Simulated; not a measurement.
```yaml
crystal:
  periodic: [false, false, false]
  atoms:
    - {symbol: C, position_ang: [-0.259875, 1.425310, -0.677598]}
    - {symbol: C, position_ang: [-0.150118, 0.156850, -0.529954]}
    - {symbol: C, position_ang: [0.353354, -0.560315, 0.740157]}
    - {symbol: F, position_ang: [-0.707776, -1.407888, 1.237659]}
    - {symbol: H, position_ang: [-0.370034, 2.060455, -1.390306]}
    - {symbol: H, position_ang: [-0.692590, -0.671182, -1.233746]}
    - {symbol: H, position_ang: [0.705307, 0.202850, 1.382201]}
    - {symbol: H, position_ang: [1.297976, -1.311963, 0.420008]}
basis:
  gaussian: {orbitals: def2-TZVPD, point_charges: [{charge: -1.00, position_ang: [4.832, -0.090, 0.829]}]}
total_charge: -1
magnetization: {spin_polarized: true, initial_magnetization: 4}
hamiltonian: {xc: {name: PBE0}}
```

```sh
$ dft run in.yaml --threads 2 --pin off --events-out ev --progress --plain --max-ram 32768MiB --backend cpu
```

Output, abridged:

```
Functional definition: PBE0
923 factors; their error is unknown
mean field evaluation 1: about -5846.0138 eV, gradient 7.4e1 eV
mean field evaluation 2: about -5610.3004 eV, gradient 1.8e2 eV
mean field evaluation 4: about -5869.0187 eV, gradient 3.3e1 eV
mean field evaluation 8: about -5876.8450 eV, gradient 6.1e-1 eV
mean field evaluation 16: about -5876.8232 eV, gradient 1.3e-2 eV
mean field evaluation 32: about -5876.8230 eV, gradient 7.0e-5 eV
a density is far from that of the atoms, so the factors are made again for it
1351 factors; integrals over basis functions are off by at most 1.0e-3 eV
mean field -5876.82294792 eV, -215.9692598826 hartree, gradient 2.5e-5 eV, S^2 6.008432; 0 other end points of the search recorded, 0 dependent functions left out
reference -5876.82298169 eV, -215.9692611236 hartree; 18, 14 occupied and 169, 173 virtual orbitals, 1351 factors
Total energy: -5876.82298169 eV, -215.9692611236 hartree
```

Problem. Something in this input is off. What?

Solution. The spin is set far too high for this molecule. The calculation finished and met its thresholds. The result belongs to that input, not to the molecule as meant.
